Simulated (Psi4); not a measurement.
# C2HS (SMILES [CH]=C=S) at UPBE/cc-pVTZ

What is the energy change on altering one bond length of C2HS at UPBE/cc-pVTZ? 

The results are computed with Psi4 1.11.

9 further runs of the same task are left out: 9 that didn't finish.

## 1. The structure to begin with

The species is C2HS (4 atoms), meant as a doublet with charge 0. SMILES: `[CH]=C=S`. Geometry: relaxed at GFN2-xTB.

Bond lengths: C1–C2 1.217 Å, C2–S3 1.627 Å, C1–H4 1.049 Å. Angles: C1–C2–S3 179.6°, C2–C1–H4 178.1°.

## 2. A single-point energy at UPBE/cc-pVTZ

File c2hs.in:

```
memory 1.6 GB

molecule molecule1 {
  0 2
  C     -0.332660     0.586060    -0.336580
  C      0.202990    -0.370140     0.193190
  S      0.912210    -1.646090     0.911530
  H     -0.782530     1.430180    -0.768140
  symmetry c1
}

set reference uks
set puream true
set e_convergence 1e-09
set d_convergence 1e-08
set scf_type pk
set dft_radial_points 99
set dft_spherical_points 590
set maxiter 200

e, wfn = energy("pbe/cc-pVTZ", return_wfn=True)
oeprop(wfn, "MAYER_INDICES", "MULLIKEN_CHARGES", "QUADRUPOLE")
print_variables()
```

Started as:

```console
$ psi4 -n 1 c2hs.in c2hs.out
```

c2hs.out:

```text
[...]
  Running in c1 symmetry.
[...]
  Nuclear repulsion =   71.335602607953732
[...]
  Multiplicity = 2
[...]
  Nalpha       = 15
  Nbeta        = 14
[...]
    Number of basis functions: 108
[...]
   @UKS iter   1:  -474.14926428044339    1.45951e-01   9.20040e-03 ADIIS/DIIS
[...]
   @UKS iter  35:  -474.67635417147346   -1.08002e-12   9.03333e-09 DIIS
[...]
   @S^2 Observed:                7.577091274E-01
[...]
    Orbital Energies [Eh]
    ---------------------
    Alpha Occupied:
       1A    -88.116366     2A     -9.943149     3A     -9.922572
       4A     -7.713035     5A     -5.737886     6A     -5.734443
       7A     -5.725290     8A     -0.753394     9A     -0.671759
      10A     -0.507333    11A     -0.405416    12A     -0.342477
      13A     -0.323421    14A     -0.244581    15A     -0.217220
    Alpha Virtual:
      16A     -0.025704    17A     -0.011006    18A      0.022218
      19A      0.051398    20A      0.139296    21A      0.190341
      22A      0.226686    23A      0.234089    24A      0.247578
      25A      0.266645    26A      0.280303    27A      0.290066
[...]
  @UKS Final Energy:  -474.67635417147346
   => Energetics <=
    Nuclear Repulsion Energy =             71.3356026079537315
    One-Electron Energy =                -793.7101352788313307
    Two-Electron Energy =                 284.2304262329207631
    DFT Exchange-Correlation Energy =     -36.5322477335166624
    Empirical Dispersion Energy =           0.0000000000000000
    VV10 Nonlocal Energy =                  0.0000000000000000
    Total Energy =                       -474.6763541714734629
[...]
 Multipole Moments:
 ------------------------------------------------------------------------------------
     Multipole            Electronic (a.u.)      Nuclear  (a.u.)        Total (a.u.)
 ------------------------------------------------------------------------------------
 L = 1.  Multiply by 2.5417464519 to convert [e a0] to [Debye]
 Dipole X            :          0.9455999           -1.1632158           -0.2176159
 Dipole Y            :         -1.7077300            2.1193583            0.4116283
 Dipole Z            :          0.9374840           -1.1468361           -0.2093521
 Magnitude           :                                                    0.5105123
 L = 2.  Multiply by 1.3450342976 to convert [e a0^2] to [Debye ang]
 Quadrupole XX       :        -49.4756710           32.1103748          -17.3652962
 Quadrupole XY       :         55.7938822          -57.7651348           -1.9712526
[...]
  Mulliken Charges: (a.u.)
   Center  Symbol    Alpha    Beta     Spin     Total
       1     C     3.24311  2.82746  0.41565 -0.07057
       2     C     2.99608  3.06435 -0.06827 -0.06043
       3     S     8.34172  7.68171  0.66001 -0.02343
       4     H     0.41909  0.42648 -0.00739  0.15443
   Total alpha = 15.00000, Total beta = 14.00000, Total charge = -0.00000
  Mayer Bond Indices:
  Total Bond Index:
  Irrep: 1 Size: 4 x 4
[...]
```

It took 40 s on 1 thread of Intel Xeon 6975P-C (Granite Rapids), shared host; peak memory 0.78 GiB.

## 3. The distorted shape at the same level

File input.in:

```
memory 1600 mb

molecule mol {
  0 2
  C     -0.265166     0.459417    -0.271833
  C      0.270484    -0.496783     0.257937
  S      0.979704    -1.772733     0.976277
  H     -0.782530     1.430180    -0.768140
  symmetry c1
  no_reorient
  no_com
}

set {
  basis cc-pVTZ
  reference uks
  puream true
  e_convergence 1e-09
  d_convergence 1e-08
  scf_type pk
  dft_radial_points 99
  dft_spherical_points 590
  maxiter 200
}

e, wfn = energy('pbe', return_wfn=True)
print_variables()
```

Started as:

```console
$ psi4 -i input.in -o input.out -n 1
```

input.out:

```text
[...]
  Running in c1 symmetry.
[...]
  Nuclear repulsion =   70.765392853325665
[...]
  Multiplicity = 2
[...]
  Nalpha       = 15
  Nbeta        = 14
[...]
    Number of basis functions: 108
[...]
   @UKS iter   1:  -474.17479803293395    1.00890e-01   8.88711e-03 ADIIS/DIIS
[...]
   @UKS iter  35:  -474.66626048927810   -1.87583e-12   7.20231e-09 DIIS
[...]
   @S^2 Observed:                7.578203670E-01
[...]
    Orbital Energies [Eh]
    ---------------------
    Alpha Occupied:
       1A    -88.114961     2A     -9.942222     3A     -9.934683
       4A     -7.711658     5A     -5.736497     6A     -5.733092
       7A     -5.723892     8A     -0.751972     9A     -0.668203
      10A     -0.475905    11A     -0.402437    12A     -0.341268
      13A     -0.322182    14A     -0.243115    15A     -0.215735
    Alpha Virtual:
      16A     -0.023707    17A     -0.010390    18A     -0.003398
      19A      0.042258    20A      0.147533    21A      0.188276
      22A      0.221893    23A      0.234827    24A      0.248283
      25A      0.265849    26A      0.279583    27A      0.291317
[...]
  @UKS Final Energy:  -474.66626048927810
   => Energetics <=
    Nuclear Repulsion Energy =             70.7653928533256646
    One-Electron Energy =                -792.6657455921688324
    Two-Electron Energy =                 283.7138900101422223
    DFT Exchange-Correlation Energy =     -36.4797977605771564
    Empirical Dispersion Energy =           0.0000000000000000
    VV10 Nonlocal Energy =                  0.0000000000000000
    Total Energy =                       -474.6662604892781019
[...]
 Multipole Moments:
 ------------------------------------------------------------------------------------
     Multipole            Electronic (a.u.)      Nuclear  (a.u.)        Total (a.u.)
 ------------------------------------------------------------------------------------
 L = 1.  Multiply by 2.5417464519 to convert [e a0] to [Debye]
 Dipole X            :        -28.4550538           28.2034859           -0.2515679
 Dipole Y            :         51.7960178          -51.3206983            0.4753195
 Dipole Z            :        -28.1512121           27.9092064           -0.2420057
 Magnitude           :                                                    0.5897303
[...]
```

It took 39 s on 1 thread of Intel Xeon 6975P-C (Granite Rapids), shared host; peak memory 0.78 GiB.

## 4. What came out

At UPBE/cc-pVTZ:

```
                                                         quantity          value
                                        first shape: total energy  -474.67635 Eh
                                       first shape: dipole moment         1.30 D
                  first shape: HOMO energy (highest over α and β)       -5.68 eV
                   first shape: LUMO energy (lowest over α and β)       -5.44 eV
                                                first shape: ⟨S²⟩          0.758
                                    distorted shape: total energy  -474.66626 Eh
                                   distorted shape: dipole moment         1.50 D
              distorted shape: HOMO energy (highest over α and β)       -5.64 eV
               distorted shape: LUMO energy (lowest over α and β)       -5.40 eV
                                            distorted shape: ⟨S²⟩          0.758
energy change with the C1–H4 bond stretched from 1.049 to 1.207 Å       0.275 eV
```

With the C1–H4 bond stretched from 1.049 to 1.207 Å the energy rises by 0.27 eV (6.3 kcal/mol). The first shape isn't relaxed at this level, so the change isn't measured from a minimum.
